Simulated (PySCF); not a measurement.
Input for PySCF: U-B3LYP/6-31G* on CHN (SMILES C#N), a point of a bond scan (R = 1.440 Å).

```python
from pyscf import gto, scf, dft, mp
from pyscf.data.elements import chemcore

mol = gto.M(
    atom='''
    C    -0.00000000   -0.00000000   -0.49688465
    N     0.00000000    0.00000000    0.64927711
    H     0.00000000    0.00000000   -1.93699340
    ''',
    basis='6-31g*',
    cart=True,
    charge=0, spin=0, verbose=3, max_memory=1800)
mf = dft.UKS(mol, xc='b3lyp')
mf.conv_tol = 1e-8
mf.max_cycle = 100
mf.init_guess_breaksym = True
mf.kernel()
if not mf.converged:
    mf = mf.newton().run(mf.mo_coeff, mf.mo_occ)
for _ in range(4):
    mo, _, stable, _ = mf.stability(return_status=True)
    if stable:
        break
    mf.kernel(mf.make_rdm1(mo, mf.mo_occ))
```

Question: Predict the final total energy.

Answer: -93.3691 hartree.
